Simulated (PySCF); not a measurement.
Compound: 2-methylaziridine, C₃H₇N.
Cartesian coordinates in Å at the GFN2-xTB level; atoms count from 1:
```
atom  x, y, z in Å
C1    -1.3089   -0.1633    0.0379
C2     0.0948   -0.0138    0.5695
C3     1.1439    0.6344   -0.2472
N4     1.1851   -0.7880    0.0222
H5    -1.8996    0.7166    0.2855
H6    -1.7896   -1.0358    0.4778
H7    -1.2995   -0.2804   -1.0448
H8     0.1549    0.1048    1.6467
H9     0.8874    0.9826   -1.2415
H10    1.9207    1.2087    0.2392
H11    0.9162   -1.3631   -0.7712
```

Level of theory: PySCF, TDDFT CAM-B3LYP/def2-SVPD, vertical, gas phase, core orbitals frozen in the response.

Transition dipole moments from the ground state, in atomic units and in the frame of the coordinates above (overall signs are arbitrary), for the states with f of 0.002 or more among the lowest 7:

```
state  E (eV)      μx      μy      μz
   S1   6.737  -0.127   0.090  -0.148
   S2   7.346  -0.009  -0.183  -0.280
   S3   7.589   0.266  -0.117   0.058
   S4   7.879   0.005   0.256  -0.043
   S5   8.590   0.143   0.408  -0.176
   S6   8.936   0.427   0.171  -0.106
   S7   9.037   0.211  -0.326   0.029
```

(1) What oscillator strength does each state have?

(2) Which bond between heavy atoms lies closest to the direction of the S6 transition dipole?

(3) What angle do the transition dipoles of S3 and S4 make?

(4) What peak molar absorption coefficient would the strongest computed level give as a lone Gaussian band 0.4 eV wide at half height?

## Answers

(1) f = (2/3) ΔE |μ|² with ΔE in hartree (27.2114 eV).

| state | \|μ\|² (au) | \|μ\| (D) | f |
| --- | --- | --- | --- |
| S1 | 0.046 | 0.55 | 0.008 |
| S2 | 0.112 | 0.85 | 0.020 |
| S3 | 0.088 | 0.75 | 0.016 |
| S4 | 0.067 | 0.66 | 0.013 |
| S5 | 0.218 | 1.19 | 0.046 |
| S6 | 0.223 | 1.20 | 0.049 |
| S7 | 0.152 | 0.99 | 0.034 |

(2) C2–C3, at 22° from it; next C1–C2 at 37°.

(3) |cos θ| = |μa·μb| / (|μa| |μb|) = 0.40, so θ ≈ 66° (taken between 0 and 90°, since the signs are arbitrary).

(4) ε(max) = 2.175×10⁸ f / FWHM, with the width in cm⁻¹. S6: 2.175×10⁸ × 0.0487 / 3226 ≈ 3300 L mol⁻¹ cm⁻¹.

Without π bonds the low states may be Rydberg-like; a valence basis with one diffuse set may place them up to an eV too high.

Cost: the TDDFT CAM-B3LYP/def2-SVPD run behind this (11 atoms in its input) took 10 s (wall time) on one thread (processor not recorded).
